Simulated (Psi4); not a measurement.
# ClF (chlorine monofluoride) at HF/cc-pVTZ (density fitting with cc-pvdz-jkfit, sweep point 2)

What is the vertical electron affinity of ClF (chlorine monofluoride) at HF/cc-pVTZ (density fitting with cc-pvdz-jkfit, sweep point 2)? 

The results are computed with Psi4 1.11.

2 further runs of the same task are left out: 2 set aside as unsound or not needed.

## 1. The system as given

The species is ClF (2 atoms), meant as a singlet with charge 0. SMILES: `FCl`. The shape is that of a GFN2-xTB optimisation.

Bond lengths: F1–Cl2 1.682 Å.

## 2. The energy at HF/cc-pVTZ (density fitting with cc-pvdz-jkfit, sweep point 2)

clf.dat reads:

```
memory 1600 mb

molecule molecule1 {
  0 1
  F      0.00000000     0.00000000     0.00000000
  Cl     0.00000000     0.00000000     3.17899177
  units bohr
  symmetry c1
}

set globals {
  puream       true
  scf_type     df
  df_basis_scf cc-pvdz-jkfit
}

energy_value, wavefunction = energy('scf/cc-pVTZ', return_wfn=True)
```

Launch:

```console
$ psi4 -n 1 clf.dat clf.out
```

clf.out (excerpt; [...] marks lines left out):

```text
[...]
  Running in c1 symmetry.
[...]
  Nuclear repulsion =   48.128466844064846
[...]
  Multiplicity = 1
[...]
  Nalpha       = 13
  Nbeta        = 13
[...]
    Number of basis functions: 64
[...]
   @DF-RHF iter   1:  -558.87308667191792   -4.19143e-01   3.86713e-03 DIIS/ADIIS
[...]
   @DF-RHF iter   7:  -558.89636607292277   -5.78568e-08   8.29747e-07 DIIS
[...]
    Orbital Energies [Eh]
    ---------------------
    Doubly Occupied:
       1A   -104.941366     2A    -26.351676     3A    -10.658251
       4A     -8.125478     5A     -8.121548     6A     -8.121548
       7A     -1.618174     8A     -1.106968     9A     -0.711218
      10A     -0.711218    11A     -0.681472    12A     -0.498566
      13A     -0.498566
[...]
  @DF-RHF Final Energy:  -558.89636607292277
   => Energetics <=
    Nuclear Repulsion Energy =             48.1284668440648460
    One-Electron Energy =                -869.7575626022882034
    Two-Electron Energy =                 262.7327296853005691
    Total Energy =                       -558.8963660729227740
[...]
 Multipole Moments:
 ------------------------------------------------------------------------------------
     Multipole            Electronic (a.u.)      Nuclear  (a.u.)        Total (a.u.)
 ------------------------------------------------------------------------------------
 L = 1.  Multiply by 2.5417464519 to convert [e a0] to [Debye]
 Dipole X            :         -0.0000000            0.0000000           -0.0000000
 Dipole Y            :         -0.0000000            0.0000000           -0.0000000
 Dipole Z            :          0.0582833            0.4861613            0.5444445
 Magnitude           :                                                    0.5444445
[...]
```

Wall time 2.6 s (1 thread of Intel Xeon Platinum 8259CL at 2.50GHz (Skylake/Cascade Lake), shared host); peak memory 0.28 GiB.

## 3. The doublet anion, same level

job.dat reads:

```
memory 1600 MB

molecule m {
  -1 2
  F      0.00000000     0.00000000     0.00000000
  Cl     0.00000000     0.00000000     3.17899177
  units au
  symmetry c1
}

set basis cc-pVTZ
set reference uhf
set puream true
set scf_type df
set df_basis_scf cc-pvdz-jkfit
set maxiter 150

energy('scf')
```

Launch:

```console
$ psi4 job.dat job.out -n 1
```

job.out:

```text
[...]
  Running in c1 symmetry.
[...]
  Nuclear repulsion =   48.128466844064846
[...]
  Multiplicity = 2
[...]
  Nalpha       = 14
  Nbeta        = 13
[...]
    Number of basis functions: 64
[...]
   @DF-UHF iter   1:  -558.84139537248382   -3.87452e-01   5.90943e-03 ADIIS/DIIS
[...]
   @DF-UHF iter  10:  -558.89839852255636   -3.20846e-08   4.80120e-07 DIIS
[...]
   @S^2 Observed:                7.643133778E-01
[...]
    Orbital Energies [Eh]
    ---------------------
    Alpha Occupied:
       1A   -104.548590     2A    -25.964370     3A    -10.273510
       4A     -7.750594     5A     -7.735247     6A     -7.735247
       7A     -1.304316     8A     -0.797422     9A     -0.449103
      10A     -0.369674    11A     -0.369674    12A     -0.167288
      13A     -0.167288    14A     -0.052029
    Alpha Virtual:
      15A      0.715516    16A      0.735537    17A      0.735537
      18A      0.861501    19A      0.934923    20A      0.934923
      21A      0.949939    22A      0.949939    23A      1.057144
      24A      1.295498    25A      1.309781    26A      1.309781
[...]
  @DF-UHF Final Energy:  -558.89839852255636
   => Energetics <=
    Nuclear Repulsion Energy =             48.1284668440648460
    One-Electron Energy =                -879.2332756705084194
    Two-Electron Energy =                 272.2064103038871394
    Total Energy =                       -558.8983985225563629
  UHF NO Occupations:
  HONO-2 :   12  A 1.9994215
  HONO-1 :   13  A 1.9948369
[...]
 Multipole Moments:
 ------------------------------------------------------------------------------------
     Multipole            Electronic (a.u.)      Nuclear  (a.u.)        Total (a.u.)
 ------------------------------------------------------------------------------------
 L = 1.  Multiply by 2.5417464519 to convert [e a0] to [Debye]
 Dipole X            :         -0.0000000            0.0000000           -0.0000000
 Dipole Y            :         -0.0000000            0.0000000           -0.0000000
 Dipole Z            :         -0.4614224            0.4861613            0.0247389
 Magnitude           :                                                    0.0247389
[...]
```

Wall time 2.7 s (1 thread of Intel Xeon Platinum 8259CL at 2.50GHz (Skylake/Cascade Lake), shared host); peak memory 0.28 GiB.

## 4. What came out

At HF/cc-pVTZ (density fitting with cc-pvdz-jkfit, sweep point 2):

```
                                         quantity          value
                        singlet ClF: total energy  -558.89637 Eh
                       singlet ClF: dipole moment         1.38 D
                         singlet ClF: HOMO energy      -13.57 eV
                         singlet ClF: LUMO energy        1.21 eV
                       singlet ClF: HOMO–LUMO gap       14.78 eV
                      doublet anion: total energy  -558.89840 Eh
doublet anion: HOMO energy (highest over α and β)       -1.42 eV
 doublet anion: LUMO energy (lowest over α and β)       11.21 eV
                              doublet anion: ⟨S²⟩          0.764
vertical electron affinity (to the doublet anion)       0.055 eV
```

**Reading.** At fixed nuclei the extra electron is bound by 0.06 eV (1.3 kcal/mol). The basis has no diffuse functions, so the error can be as large as this value.
